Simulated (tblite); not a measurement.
C4H4F (charge +1).
Atom-mapped SMILES: `[CH3:1][c:2]1[cH+:3][c:4]1[F:5]` (hydrogens: H6, H7, H8 on C1; H9 on C3)
Bond orders are those of one Lewis drawing.

Computed with GFN2-xTB (tblite), gas phase: Langevin dynamics at 300 K from the optimised GFN2-xTB geometry, time step 0.5 fs, friction 0.01 fs⁻¹, 2000 steps. The instantaneous temperature is 2·E(kin)/(3Nk) with all 3N coordinates.

```csv
t (fs),T (K),E(pot) above start (eV),C1–C2 (Å),C2–C3 (Å),C3–C4 (Å),C4–F5 (Å),C2–C4 (Å),C1–H6 (Å)
0,279,0.000,1.426,1.402,1.367,1.265,1.397,1.089
25,208,0.204,1.443,1.402,1.357,1.249,1.399,1.063
50,212,0.156,1.427,1.388,1.352,1.266,1.418,1.116
75,187,0.227,1.406,1.406,1.343,1.256,1.404,1.105
100,235,0.161,1.456,1.411,1.337,1.283,1.413,1.081
125,234,0.236,1.395,1.371,1.388,1.237,1.409,1.094
150,244,0.299,1.488,1.399,1.347,1.251,1.410,1.070
175,284,0.313,1.426,1.357,1.371,1.241,1.412,1.075
200,234,0.303,1.436,1.371,1.349,1.238,1.403,1.089
225,254,0.270,1.449,1.426,1.329,1.257,1.426,1.111
250,340,0.246,1.379,1.394,1.336,1.255,1.408,1.076
275,257,0.334,1.457,1.401,1.359,1.306,1.428,1.087
300,261,0.275,1.408,1.416,1.381,1.245,1.394,1.091
325,281,0.283,1.451,1.375,1.328,1.287,1.381,1.081
350,190,0.307,1.448,1.437,1.389,1.241,1.457,1.096
375,285,0.205,1.450,1.380,1.338,1.290,1.361,1.096
400,292,0.253,1.404,1.427,1.414,1.250,1.414,1.084
425,231,0.409,1.455,1.424,1.317,1.303,1.369,1.096
450,308,0.362,1.378,1.449,1.382,1.282,1.432,1.113
475,321,0.314,1.396,1.420,1.343,1.318,1.408,1.116
500,290,0.247,1.426,1.434,1.351,1.279,1.420,1.115
525,298,0.319,1.390,1.417,1.376,1.266,1.425,1.115
550,273,0.392,1.480,1.388,1.349,1.289,1.408,1.127
575,249,0.323,1.406,1.374,1.394,1.231,1.402,1.089
600,258,0.275,1.473,1.403,1.340,1.272,1.396,1.100
625,330,0.275,1.417,1.408,1.370,1.261,1.422,1.103
650,299,0.226,1.411,1.384,1.377,1.285,1.388,1.105
675,291,0.146,1.449,1.421,1.350,1.261,1.406,1.107
700,338,0.199,1.417,1.400,1.378,1.267,1.413,1.103
725,328,0.233,1.389,1.386,1.340,1.261,1.393,1.093
750,398,0.169,1.428,1.390,1.360,1.268,1.413,1.093
775,369,0.320,1.427,1.366,1.364,1.275,1.404,1.139
800,306,0.173,1.442,1.380,1.407,1.255,1.400,1.101
825,224,0.188,1.479,1.385,1.402,1.260,1.370,1.117
850,300,0.136,1.444,1.414,1.395,1.262,1.386,1.137
875,335,0.172,1.387,1.432,1.371,1.274,1.384,1.117
900,373,0.126,1.429,1.405,1.371,1.300,1.390,1.060
925,285,0.298,1.428,1.425,1.368,1.274,1.386,1.059
950,290,0.139,1.439,1.417,1.366,1.248,1.393,1.110
975,240,0.171,1.437,1.383,1.389,1.275,1.412,1.138
1000,284,0.169,1.441,1.381,1.363,1.243,1.386,1.141
```

**Question.** From 500 fs on, how do temperature and potential energy compare with equipartition?

**Answer.** The mean temperature of these 21 frames is 303 K against the target 300 K, and the mean potential energy 0.22 eV against 21 × kT/2 = 0.27 eV for 21 classical harmonic modes. For 9 atoms in a canonical ensemble the temperature itself scatters by T·√(2/(3N)) = 82 K; here its standard deviation is 43 K. The whole run lasts only 10 friction times of 100 fs, so these averages carry a wide statistical error.

**Question.** What are the kinetic and total energies of the listed frame with the highest potential energy?

**Answer.** The one at 425 fs, 0.409 eV above the start. Its kinetic energy is 3NkT/2 = 0.268 eV at 231 K, so the sum is 0.68 eV; over the listed frames the sum runs from 0.32 to 0.75 eV, since the thermostat adds and removes energy.

**Question.** How much do the listed bonds fluctuate from 500 fs on?

**Answer.** 
```json
{"bond": "C1–C2", "at the start (Å)": "1.426", "mean (Å)": "1.430", "standard deviation (Å)": "0.026"}
{"bond": "C2–C3", "at the start (Å)": "1.402", "mean (Å)": "1.400", "standard deviation (Å)": "0.019"}
{"bond": "C3–C4", "at the start (Å)": "1.367", "mean (Å)": "1.371", "standard deviation (Å)": "0.019"}
{"bond": "C4–F5", "at the start (Å)": "1.265", "mean (Å)": "1.267", "standard deviation (Å)": "0.015"}
{"bond": "C2–C4", "at the start (Å)": "1.397", "mean (Å)": "1.400", "standard deviation (Å)": "0.014"}
{"bond": "C1–H6", "at the start (Å)": "1.089", "mean (Å)": "1.108", "standard deviation (Å)": "0.022"}
```

The motion is classical and holds no zero-point motion.

What follows is the cost of the whole dynamics run. Time: 4.2 s wall. Hardware: Arm Neoverse V2, one thread, no GPU, on a shared host.
